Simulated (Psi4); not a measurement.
# [SiH3]+ (SMILES [SiH3+]) at CAM-B3LYP/cc-pVDZ (sweep point 1), part 2 of 2

Psi4 1.11. The steps go on from the part before.

### 3 Doublet [SiH3]2+

Contents of calc.in:

```
memory 1600 MB

molecule mol {
  2 2
  Si     0.00000000     0.00000000     0.00000000
  H      1.29805288     1.27632102     2.10326518
  H     -0.22374357    -2.77260617    -0.01870829
  H     -1.07430930     1.49609617    -2.08455689
  units au
  symmetry c1
}

set {
  reference uks
  puream true
  scf_type pk
  dft_radial_points 99
  dft_spherical_points 590
  maxiter 100
}

e_tot, wfn = energy("cam-b3lyp/cc-pVDZ", return_wfn=True)
print_variables()
```

The run is started by

```bash
psi4 calc.in calc.out -n 1
```

calc.out:

```text
Psi4 1.11 release

   => Loading Basis Set <=

    Name: CC-PVDZ
    Role: ORBITAL
    Keyword: BASIS

         ---------------------------------------------------------
                                   SCF
                              UKS Reference
                        1 Threads,   1525 MiB Core
         ---------------------------------------------------------

  ==> Geometry <==

    Molecular point group: c1
    Full point group: C1

    Geometry (in Bohr), charge = 2, multiplicity = 2:

       Center              X                  Y                   Z               Mass
    ------------   -----------------  -----------------  -----------------  -----------------
         SI          -0.000000000325     0.000006143752    -0.000000000000    27.976926534650
         H            1.298052879675     1.276327163752     2.103265180000     1.007825032230
         H           -0.223743570325    -2.772600026248    -0.018708290000     1.007825032230
         H           -1.074309300325     1.496102313752    -2.084556890000     1.007825032230

  Running in c1 symmetry.

  Rotational constants: A =      5.14663  B =      5.14616  C =      2.57320 [cm^-1]
  Rotational constants: A = 154292.22891  B = 154278.01577  C =  77142.56101 [MHz]
  Nuclear repulsion =   15.721450090916820

  Charge       = 2
  Multiplicity = 2
  Electrons    = 15
  Nalpha       = 8
  Nbeta        = 7

  ==> Algorithm <==

  SCF Algorithm Type is PK.
  DIIS enabled.
  MOM disabled.
  Fractional occupation disabled.
  Guess Type is SAD.
  Energy threshold   = 1.00e-06
  Density threshold  = 1.00e-06
  Integral threshold = 1.00e-12

  ==> Primary Basis <==

  Basis Set: CC-PVDZ
    Blend: CC-PVDZ
    Number of shells: 17
    Number of basis functions: 33
    Number of Cartesian functions: 34
    Spherical Harmonics?: true
    Max angular momentum: 2

  ==> DFT Potential <==

   => LibXC <=

    Version 7.1.2

   => Composite Functional: CAM-B3LYP <=

    CAM-B3LYP Hyb-GGA Exchange-Correlation Functional

    Deriv               =              1
    GGA                 =           TRUE
    Meta                =          FALSE

    Exchange Hybrid     =           TRUE
    MP2 Hybrid          =          FALSE

   => Exchange Functionals <=

    0.3500         Becke 88 [omega = 0.3300]
    0.4600   Short-range recipe for B88 functional - erf [omega = 0.3300]

   => Exact (HF) Exchange <=

    0.4600            HF,LR [omega = 0.3300]
    0.1900               HF

   => Correlation Functionals <=

    0.1900   Vosko, Wilk & Nusair (VWN5)
    0.8100   Lee, Yang & Parr

   => LibXC Density Thresholds  <==

    XC_HYB_GGA_XC_CAM_B3LYP:  1.00E-14

   => Molecular Quadrature <=

    Radial Scheme          =       TREUTLER
    Pruning Scheme         =           NONE
    Nuclear Scheme         =       TREUTLER

    Blocking Scheme        =         OCTREE
    BS radius alpha        =              1
    Pruning alpha          =              1
    Radial Points          =             99
    Spherical Points       =            590
    Total Points           =         223884
    Total Blocks           =           1675
    Max Points             =            256
    Max Functions          =             33
    Weights Tolerance      =       1.00E-15

  ==> Integral Setup <==

  Using in-core PK algorithm.
   Calculation information:
      Number of atoms:                   4
      Number of AO shells:              17
      Number of primitives:             65
      Number of atomic orbitals:        34
      Number of basis functions:        33

      Integral cutoff                 1.00e-12
      Number of threads:                 1

  Performing in-core PK
  Using 472923 doubles for integral storage.
  We computed 11781 shell quartets total.
  Whereas there are 11781 unique shell quartets.

  Computing range-separated integrals for PK
  We computed 11781 wK shell quartets total.
  Whereas there are 11781 wK unique shell quartets.

  ==> DiskJK: Disk-Based J/K Matrices <==

    J tasked:                  Yes
    K tasked:                  Yes
    wK tasked:                 Yes
    Omega:               3.300E-01
    Memory [MiB]:              927
    Schwarz Cutoff:          1E-12

  Cached 100.0% of DFT collocation blocks in 0.212 [GiB].

  Minimum eigenvalue in the overlap matrix is 2.4927941211E-02.
  Reciprocal condition number of the overlap matrix is 7.0583229413E-03.
    Using symmetric orthogonalization.

  ==> Pre-Iterations <==

  SCF Guess: Superposition of Atomic Densities via on-the-fly atomic UHF (no occupation information).

   -------------------------
    Irrep   Nso     Nmo
   -------------------------
     A         33      33
   -------------------------
    Total      33      33
   -------------------------

  ==> Iterations <==

                        Total Energy        Delta E     RMS |[F,P]|

   @UKS iter SAD:  -290.80492218543748   -2.90805e+02   0.00000e+00
   @UKS iter   1:  -290.11440401590050    6.90518e-01   6.09427e-03 DIIS/ADIIS
   @UKS iter   2:  -290.15778360169901   -4.33796e-02   1.50078e-03 DIIS/ADIIS
   @UKS iter   3:  -290.16006285309913   -2.27925e-03   4.13209e-04 DIIS/ADIIS
   @UKS iter   4:  -290.16029291538257   -2.30062e-04   1.16178e-04 DIIS/ADIIS
   @UKS iter   5:  -290.16032714977143   -3.42344e-05   3.18754e-05 DIIS
   @UKS iter   6:  -290.16032936319789   -2.21343e-06   7.14286e-06 DIIS
   @UKS iter   7:  -290.16032952503281   -1.61835e-07   1.74721e-06 DIIS
   @UKS iter   8:  -290.16032953382773   -8.79493e-09   6.06574e-07 DIIS
  Energy and wave function converged.

  ==> Post-Iterations <==

   Electrons on quadrature grid:
      Nalpha   =    8.0000000196 ; deviation = 1.958e-08
      Nbeta    =    7.0000000089 ; deviation = 8.923e-09
      Ntotal   =   15.0000000285 ; deviation = 2.851e-08

   @Spin Contamination Metric:   1.056250280E-02
   @S^2 Expected:                7.500000000E-01
   @S^2 Observed:                7.605625028E-01
   @S   Expected:                5.000000000E-01
   @S   Observed:                5.000000000E-01

    Orbital Energies [Eh]
    ---------------------

    Alpha Occupied:

       1A    -66.926386     2A     -6.064153     3A     -4.427943
       4A     -4.427107     5A     -4.415094     6A     -1.254976
       7A     -1.085469     8A     -1.016718

    Alpha Virtual:

       9A     -0.626826    10A     -0.484688    11A     -0.428383
      12A     -0.421528    13A     -0.236884    14A     -0.203605
      15A     -0.197138    16A     -0.181274    17A     -0.178036
      18A     -0.134776    19A      0.001282    20A      0.003676
      21A      0.040977    22A      0.120480    23A      0.275399
      24A      0.312981    25A      0.673866    26A      0.803627
      27A      0.925404    28A      0.966451    29A      1.048948
      30A      1.091121    31A      1.252957    32A      1.495331
      33A      1.544154

    Beta Occupied:

       1A    -66.925088     2A     -6.062833     3A     -4.427420
       4A     -4.420119     5A     -4.415163     6A     -1.188779
       7A     -0.985079

    Beta Virtual:

       8A     -0.824135     9A     -0.623613    10A     -0.444781
      11A     -0.412089    12A     -0.397750    13A     -0.225086
      14A     -0.183238    15A     -0.177806    16A     -0.176553
      17A     -0.175436    18A     -0.134654    19A      0.010877
      20A      0.014332    21A      0.041609    22A      0.160485
      23A      0.328518    24A      0.342197    25A      0.724219
      26A      0.869189    27A      0.963558    28A      0.986350
      29A      1.097407    30A      1.119763    31A      1.295988
      32A      1.541384    33A      1.565859

    Final Occupation by Irrep:
              A
    DOCC [     7 ]
    SOCC [     1 ]
    NA   [     8 ]
    NB   [     7 ]

  @UKS Final Energy:  -290.16032953382773

   => Energetics <=

    Nuclear Repulsion Energy =             15.7214500909168198
    One-Electron Energy =                -422.5202759006822362
    Two-Electron Energy =                 132.8460606055569144
    DFT Exchange-Correlation Energy =     -16.2075643296192702
    Empirical Dispersion Energy =           0.0000000000000000
    VV10 Nonlocal Energy =                  0.0000000000000000
    Total Energy =                       -290.1603295338277917

  UHF NO Occupations:
  HONO-2 :    6  A 1.9986240
  HONO-1 :    7  A 1.9960864
  HONO-0 :    8  A 1.0000000
  LUNO+0 :    9  A 0.0039136
  LUNO+1 :   10  A 0.0013760
  LUNO+2 :   11  A 0.0000001
  LUNO+3 :   12  A 0.0000000

Computation Completed

Properties will be evaluated at   0.000000,   0.000000,   0.000000 [a0]

Properties computed using the SCF density matrix

 Multipole Moments:

 ------------------------------------------------------------------------------------
     Multipole            Electronic (a.u.)      Nuclear  (a.u.)        Total (a.u.)
 ------------------------------------------------------------------------------------

 L = 1.  Multiply by 2.5417464519 to convert [e a0] to [Debye]
 Dipole X            :         -0.0469711            0.0000000           -0.0469711
 Dipole Y            :         -0.4584406           -0.0000845           -0.4585252
 Dipole Z            :         -0.0205663            0.0000000           -0.0205663
 Magnitude           :                                                    0.4613833

 ------------------------------------------------------------------------------------

	total time  =          9 seconds =       0.15 minutes

  Variable Map:
  ----------------------------------------------------------------------------
  "CURRENT ENERGY"              =>    -290.160329533828
  "CURRENT REFERENCE ENERGY"    =>    -290.160329533828
  "DD SOLVATION ENERGY"         =>       0.000000000000
  "DFT FUNCTIONAL TOTAL ENERGY" =>    -290.160329533828
  "DFT TOTAL ENERGY"            =>    -290.160329533828
  "DFT VV10 ENERGY"             =>       0.000000000000
  "DFT XC ENERGY"               =>     -16.207564329619
  "GRID ELECTRONS ALPHA"        =>       8.000000019582
  "GRID ELECTRONS BETA"         =>       7.000000008923
  "GRID ELECTRONS TOTAL"        =>      15.000000028505
  "NUCLEAR REPULSION ENERGY"    =>      15.721450090917
  "ONE-ELECTRON ENERGY"         =>    -422.520275900682
  "PCM POLARIZATION ENERGY"     =>       0.000000000000
  "PE ENERGY"                   =>       0.000000000000
  "SCF ITERATION ENERGY"        =>    -290.160329533828
  "SCF ITERATIONS"              =>       8.000000000000
  "SCF TOTAL ENERGY"            =>    -290.160329533828
  "TWO-ELECTRON ENERGY"         =>     132.846060605557
  "XC GRID RADIAL POINTS"       =>      99.000000000000
  "XC GRID SPHERICAL POINTS"    =>     590.000000000000
  "XC GRID TOTAL POINTS"        =>  223884.000000000000

  Array Variable Map:
  ----------------------------------------------------------------------------
  "CURRENT DIPOLE"              =>      -0.046971088011 ... -0.020566320105 1 by 3
  "SCF DIPOLE"                  =>      -0.046971088011 ... -0.020566320105 1 by 3
  "SCF TOTAL ENERGIES"          =>    -290.804922185437 ... -290.160329533828 1 by 9

    Psi4 run time: 0:00:09.09
```

It took 11 s on 1 thread of Intel Xeon Platinum 8259CL at 2.50GHz (Skylake/Cascade Lake), shared host; peak memory 0.52 GiB.

### 4 What came out

What follows sums up all 2 parts.

Level: CAM-B3LYP/cc-pVDZ (sweep point 1).

```
                                            quantity          value
                       singlet [SiH3]+: total energy  -290.92450 Eh
                        singlet [SiH3]+: HOMO energy      -19.13 eV
                        singlet [SiH3]+: LUMO energy       -9.15 eV
                      singlet [SiH3]+: HOMO–LUMO gap        9.97 eV
                      doublet [SiH3]2+: total energy  -290.16033 Eh
doublet [SiH3]2+: HOMO energy (highest over α and β)      -26.81 eV
 doublet [SiH3]2+: LUMO energy (lowest over α and β)      -22.43 eV
                              doublet [SiH3]2+: ⟨S²⟩          0.761
vertical ionisation energy (to the doublet dication)      20.794 eV
```

The vertical ionisation energy comes to 20.79 eV (480 kcal/mol). The negative HOMO energy of the first species, 19.13 eV, lies 1.67 eV below that difference.
